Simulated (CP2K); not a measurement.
**PM3 run of C4H7FO (SMILES CC(C)=C(O)F)**

What is the energy difference between two shapes of C4H7FO at PM3? 

The calculation is run with CP2K 2026.2.

6 further runs of the same task are left out: 2 that didn't finish, 4 set aside as unsound or not needed.

## 1. Starting point

C4H7FO: 13 atoms, total charge 0, spin state singlet. As SMILES, `CC(C)=C(O)F`. The shape comes from a force field and isn't a relaxed structure. This is one conformer, not always the lowest.

Bond lengths: C1–C2 1.513 Å, C2–C3 1.477 Å, C2–C4 1.332 Å, C4–O5 1.328 Å, C4–F6 1.425 Å, C1–H7 1.070 Å, C1–H8 1.055 Å, C1–H9 1.161 Å, C3–H10 1.097 Å, C3–H11 1.077 Å, C3–H12 1.143 Å, O5–H13 0.908 Å. Some angles: C1–C2–C3 111.1°, C1–C2–C4 126.1°, C3–C2–C4 122.8°, C2–C4–O5 130.4°, C2–C4–F6 114.8°, O5–C4–F6 114.7°, C2–C1–H7 110.8°, C2–C1–H8 109.3°, C2–C1–H9 108.9°, C2–C3–H10 115.5°.

## 2. Energy and gradient at PM3

Contents of molecule.xyz:

```xyz
13

C     -0.958800    -1.041600     0.706600
C     -0.134600     0.024400     0.017500
C      1.249200    -0.437500    -0.210700
C     -0.558700     1.236900    -0.336100
O      0.074100     2.219000    -0.967200
F     -1.933600     1.493300    -0.062100
H     -0.571500    -1.250800     1.681800
H     -1.018000    -1.892000     0.084500
H     -2.029200    -0.630000     0.888700
H      1.924800     0.298500    -0.662800
H      1.278300    -1.339200    -0.799200
H      1.765300    -0.676300     0.781300
H      0.933300     1.960700    -1.107400
```

Contents of cp2k_ase.py:

```python
import numpy as np
from ase.io import read
from ase.calculators.cp2k import CP2K

atoms = read("molecule.xyz")
atoms.set_cell([20.0, 20.1, 18.8])
atoms.center()
cp2k_input = """
&FORCE_EVAL
   METHOD QS
   &DFT
      ! Quickstep
      &QS
         METHOD PM3
         EPS_DEFAULT 1.0E-10
         &SE
            &COULOMB
               CUTOFF [angstrom] 50
               RC_RANGE [angstrom] 0
            &END COULOMB
            &EXCHANGE
               CUTOFF [angstrom] 50
               RC_RANGE [angstrom] 0
            &END EXCHANGE
         &END SE
      &END QS
      ! cluster boundary conditions
      &POISSON
         PERIODIC NONE
         POISSON_SOLVER ANALYTIC
      &END POISSON
      ! self-consistent field
      &SCF
         SCF_GUESS ATOMIC
         EPS_SCF 1.0E-06
         MAX_SCF 100
         &DIAGONALIZATION
            ALGORITHM STANDARD
         &END DIAGONALIZATION
         &MIXING
            METHOD DIRECT_P_MIXING
            ALPHA 0.4
         &END MIXING
      &END SCF
      ! extra output
      &PRINT
         &MOMENTS
            PERIODIC F
            REFERENCE COM
            MAX_MOMENT 1
         &END MOMENTS
         &MO ON
            ENERGIES T
            OCCUPATION_NUMBERS T
            NDIGITS 6
            &EACH
               QS_SCF 0
            &END EACH
            ADD_LAST NUMERIC
         &END MO
         &HIRSHFELD OFF
         &END HIRSHFELD
      &END PRINT
   &END DFT
   &SUBSYS
   &END SUBSYS
&END FORCE_EVAL
"""
cp2k = CP2K(command="cp2k.psmp -s", label="calc", inp=cp2k_input, basis_set=None, basis_set_file=None, potential_file=None, pseudo_potential=None, xc=None, cutoff=None, max_scf=None, charge=None, uks=False,
            force_eval_method=None, print_level="LOW", poisson_solver=None, stress_tensor=False)
atoms.calc = cp2k
print("E / eV:", round(atoms.get_potential_energy(), 6))
forces = atoms.get_forces()
print(np.array2string(forces, precision=5, suppress_small=True))
print("largest force / (eV/A): %.4f" % np.linalg.norm(forces, axis=1).max())
```

The run is started by

```sh
$ OMP_NUM_THREADS=1 python cp2k_ase.py
```

The program printed:

```text
E / eV: -1315.691968
[[-1.82451  3.27245 -0.18479]
 [ 0.84981 -2.14146  0.76723]
 [ 1.22749  0.27853  1.50946]
 [-5.36577 -0.78635  1.59328]
 [-2.64613  2.19177 -0.11196]
 [ 4.30325  0.67254 -1.38737]
 [ 0.46202 -0.37527  0.70421]
 [-0.098   -1.22833 -0.62679]
 [ 1.4157  -0.88719 -0.26299]
 [-0.14145  0.22936 -0.28592]
 [-0.01245 -0.53172 -0.42838]
 [-0.64788  0.13141 -0.92774]
 [ 2.47792 -0.82573 -0.35825]]
largest force / (eV/A): 5.6523
```

calc.out:

```text
CP2K| version string:                                       CP2K version 2026.2
 CP2K| Input file name                                                  calc.inp

[... 19 lines left out ...]
 *** WARNING in qs_kind_types.F:2264 :: Information provided in the input ***
[... 5 lines left out ...]
 *** WARNING in qs_kind_types.F:2264 :: Information provided in the input ***
[... 73 lines left out ...]
  *** SCF run converged in    16 steps ***
[... 9 lines left out ...]
  Heat of formation [kcal/mol]:                               -81.64237090954258
[... 13 lines left out ...]
 SE_DIPOLE| Moment [a.u.]          -0.92406776       0.43644392       0.06544322
[... 1 line left out ...]
 SE_DIPOLE| Derivative [a.u.]       0.00000000       0.00000000       0.00000000
[... 27 lines left out ...]
 -------------------------------------------------------------------------------
```

Run time: 0.91 s. Hardware: 1 thread of Arm Neoverse V1, shared host.

## 3. The distorted shape, same level

Contents of molecule.xyz:

```xyz
13

C     -0.951267    -1.001370     0.795646
C     -0.025092     0.061956     0.009371
C      1.234047    -0.389062    -0.191616
C     -0.469911     1.254409    -0.334672
O      0.030118     2.230430    -1.116357
F     -1.962980     1.679537    -0.146739
H     -0.611774    -1.293856     1.721816
H     -0.943779    -1.966724    -0.002208
H     -1.995895    -0.777992     0.833185
H      1.834263     0.283314    -0.688286
H      1.286823    -1.332503    -0.775102
H      1.694483    -0.694798     0.806331
H      0.960258     1.961018    -1.100499
```

Contents of calc.py:

```python
import numpy as np
from ase.io import read
from ase.calculators.cp2k import CP2K

atoms = read("molecule.xyz")
atoms.set_cell([19.8, 20.2, 18.8])
atoms.center()
template = """
&FORCE_EVAL
  METHOD Quickstep
  &DFT
    ! Quickstep
    &QS
      METHOD PM3
      EPS_DEFAULT 1.0E-10
      &SE
        &COULOMB
          CUTOFF [angstrom] 50
          RC_RANGE [angstrom] 0
        &END COULOMB
        &EXCHANGE
          CUTOFF [angstrom] 50
          RC_RANGE [angstrom] 0
        &END EXCHANGE
      &END SE
    &END QS
    &POISSON
      PERIODIC NONE
      POISSON_SOLVER ANALYTIC
    &END POISSON
    &SCF
      SCF_GUESS ATOMIC
      EPS_SCF 1.0E-06
      MAX_SCF 100
      &DIAGONALIZATION
        ALGORITHM STANDARD
      &END DIAGONALIZATION
      &MIXING
        METHOD DIRECT_P_MIXING
        ALPHA 0.4
      &END MIXING
    &END SCF
    &PRINT
      &MOMENTS
        PERIODIC F
        REFERENCE COM
        MAX_MOMENT 1
      &END MOMENTS
      &MO ON
        ENERGIES T
        OCCUPATION_NUMBERS T
        NDIGITS 6
        &EACH
          QS_SCF 0
        &END EACH
        ADD_LAST NUMERIC
      &END MO
      &HIRSHFELD OFF
      &END HIRSHFELD
    &END PRINT
  &END DFT
  &SUBSYS
  &END SUBSYS
&END FORCE_EVAL
"""
calc = CP2K(command="cp2k.psmp -s", label="gas", inp=template, basis_set=None, basis_set_file=None, potential_file=None, pseudo_potential=None, xc=None, cutoff=None, max_scf=None, charge=None, uks=False,
            force_eval_method=None, print_level="LOW", poisson_solver=None, stress_tensor=False)
atoms.calc = calc
e = atoms.get_potential_energy()
f = atoms.get_forces()
print(f"energy = {e:.6f} eV")
print("forces (eV/angstrom):")
for s, v in zip(atoms.get_chemical_symbols(), f):
    print(f"{s:2s} {v[0]:10.5f} {v[1]:10.5f} {v[2]:10.5f}")
```

The run is started by

```sh
$ OMP_NUM_THREADS=1 python calc.py
```

The program printed:

```text
energy = -1313.914733 eV
forces (eV/angstrom):
C     1.02195   -0.38168   -6.24140
C    -7.62451   -1.14662    3.64309
C     5.49670   -4.65603    0.96424
C    -8.65865    2.95535    0.03845
O     0.81658   -0.54798    0.60492
F     7.10174   -1.86449   -0.75502
H     1.09741   -0.50333    2.00459
H     0.07525    2.19284    2.29300
H    -0.71359    0.70649    0.06328
H     1.84995    1.89802   -1.13978
H    -0.19440    0.03782   -0.03699
H    -0.13775    0.47163   -0.87753
H    -0.13070    0.83796   -0.56085
```

gas.out:

```text
CP2K| version string:                                       CP2K version 2026.2
 CP2K| Input file name                                                   gas.inp

[... 19 lines left out ...]
 *** WARNING in qs_kind_types.F:2264 :: Information provided in the input ***
[... 5 lines left out ...]
 *** WARNING in qs_kind_types.F:2264 :: Information provided in the input ***
[... 74 lines left out ...]
  *** SCF run converged in    17 steps ***
[... 9 lines left out ...]
  Heat of formation [kcal/mol]:                               -40.65834409669835
[... 13 lines left out ...]
 SE_DIPOLE| Moment [a.u.]          -1.11850633       0.67491884      -0.09382460
[... 1 line left out ...]
 SE_DIPOLE| Derivative [a.u.]       0.00000000       0.00000000       0.00000000
[... 27 lines left out ...]
 -------------------------------------------------------------------------------
```

It took 0.95 s on 1 thread of Arm Neoverse V1, shared host.

## 4. Outcome

Level: PM3.

| quantity | value |
| --- | --- |
| first shape: total energy | -48.35079 Eh |
| first shape: dipole moment | 2.60 D |
| first shape: HOMO energy | -9.45 eV |
| first shape: heat of formation | -81.6 kcal/mol |
| distorted shape: total energy | -48.28548 Eh |
| distorted shape: dipole moment | 3.33 D |
| distorted shape: HOMO energy | -9.63 eV |
| distorted shape: heat of formation | -40.7 kcal/mol |
| energy change with the atoms displaced | 1.777 eV |

With the atoms displaced the energy rises by 1.78 eV (41 kcal/mol). The first shape isn't relaxed at this level, so the change isn't measured from a minimum.
